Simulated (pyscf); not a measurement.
# Hydrogen abstraction: H₃C–Cl (SMILES CCl) + Cl• (SMILES [Cl]) → •H₂C–Cl (SMILES [CH2]Cl) + HCl (SMILES Cl)

Gas phase, doublet surface, charge 0. Bonds broken: C1–H3. Bonds formed: H3–Cl6. Structures and frequencies: ωB97X-D3(BJ)/def2-SVP in PySCF. Correlated levels are frozen-core, on RHF or UHF. ΔMP2 is the change of the MP2 total energy from the triple- to the quadruple-zeta basis.

Transition state (Å):

```xyz
6

C      0.1392     0.3044    -0.5682
Cl     1.5308     1.2386    -0.9401
H      0.2030    -0.0492     0.7461
H     -0.7964     0.8750    -0.5947
H      0.1216    -0.6765    -1.0572
Cl     0.1385    -0.5045     2.1435
```

One imaginary mode, 1191i cm⁻¹; descent along it reached the two sides named.

| bond | change | reactant side (Å) | saddle | product side |
|---|---|---|---|---|
| C1–H3 | breaks | 1.100 | 1.363 | 2.207 |
| H3–Cl6 | forms | 2.7 | 1.471 | 1.292 |

Electronic energies relative to the separated reactants (kcal/mol):

```
level                             barrier  reaction energy  reverse barrier
--------------------------------  -------  ---------------  ---------------
ωB97X-D3(BJ)/def2-TZVP                2.9             +0.4              2.5
PBE/def2-TZVP                        -7.3             -3.6             -3.7
r²SCAN/def2-TZVP                     -5.0             -4.4             -0.7
B3LYP-D3(BJ)/def2-TZVP               -0.7             +0.1             -0.8
PBE0-D3(BJ)/def2-TZVP                -2.2             -1.6             -0.6
M06-2X/def2-TZVP                      3.5             +1.3              2.2
ωB97M-D3(BJ)/def2-TZVP                3.7             +0.1              3.6
HF/def2-TZVP                         22.8             +6.6             16.3
MP2/def2-QZVPP                        4.8             -0.1              5.0
CCSD/def2-TZVPP                       9.1             +1.9              7.2
CCSD(T)/def2-TZVPP                    6.3             +1.1              5.2
CCSD(T)/def2-TZVPP + ΔMP2(QZVPP)      5.4             +0.4              5.0
```

With CCSD(T)/def2-TZVPP + ΔMP2(QZVPP) energies and thermal terms (ideal gas, 1 atm, RRHO with modes under 100 cm⁻¹ raised to 100, one conformer, R ln 2 for chiral ones without a mode under 150 cm⁻¹), in kcal/mol:

| T (K) | ΔH‡ | ΔG‡ | ΔH | ΔG |
|---|---|---|---|---|
| 298 | 0.4 | 6.7 | -3.9 | -6.9 |
| 600 | 0.8 | 13.0 | -3.2 | -10.3 |
| 900 | 1.2 | 19.0 | -3.1 | -13.9 |
| 1200 | 1.5 | 24.8 | -3.3 | -17.4 |

At PBE, r²SCAN, B3LYP-D3(BJ), PBE0-D3(BJ) this geometry lies under both the separated reactants and the separated products. These negative values are no barriers but single points on another level's saddle; no saddle was sought at these levels. One saddle was located; it need not be the lowest between these sides. The angle at the transferred H is 174°. The CCSD(T) − MP2 part came from the unnamed code, without density fitting, on the same reference. Left out: orbital degeneracy and the spin-orbit lowering of Cl.
